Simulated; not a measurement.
C3H5NO (`NC1=COC1`). Charge 0, multiplicity 1.

| atom | x (Å) | y (Å) | z (Å) |
| --- | --- | --- | --- |
| N1 | -1.302 | 0.879 | -0.467 |
| C2 | -0.270 | 0.107 | 0.035 |
| C3 | -0.025 | -0.751 | 1.029 |
| O4 | 1.244 | -1.167 | 0.609 |
| C5 | 1.070 | -0.277 | -0.527 |
| H6 | -1.019 | 1.816 | -0.722 |
| H7 | -2.103 | 0.917 | 0.146 |
| H8 | -0.496 | -1.169 | 1.907 |
| H9 | 1.852 | 0.486 | -0.549 |
| H10 | 1.047 | -0.841 | -1.461 |

(1) List the harmonic frequencies (cm⁻¹, unscaled) at PBE0-D4/def2-TZVP. (Estimate.)

(2) Is this a minimum?

(3) Give the ideal-gas thermochemistry at 298.15 K and 1 bar (rigid rotor, harmonic oscillator; point group C1, symmetry number 1).

(4) And at 400, 500, 600, 800 and 1000 K?

Results:

(1) Computed: 199, 325, 376, 435, 710, 730, 782, 927, 993, 1006, 1059, 1113, 1130, 1245, 1318, 1377, 1478, 1643, 1765, 3072, 3132, 3250, 3547, 3643.

(2) Yes, all 24 modes are real.

(3) Zero-point energy 210.9 kJ/mol; H(298) − E = 226.3 kJ/mol; entropy 293.8 J/(mol·K), of which translation 162.0, rotation 103.7, vibration 28.1; G(298) − E = 138.7 kJ/mol.

(4) 
| T (K) | H − E (kJ/mol) | S (J/mol/K) | G − E (kJ/mol) |
| --- | --- | --- | --- |
| 400 | 235.6 | 320.5 | 107.4 |
| 500 | 246.8 | 345.3 | 74.1 |
| 600 | 259.6 | 368.6 | 38.4 |
| 800 | 288.9 | 410.7 | -39.6 |
| 1000 | 322.0 | 447.5 | -125.5 |

Wall-clock times of runs on this molecule (10 atoms): PBE0-D4/def2-TZVP relaxation, 15 s; PBE0-D4/def2-TZVP vibrational analysis, 70 s. They ran on 2 threads of AMD EPYC 9R45. The hosts were shared with other jobs. The program was a development build.
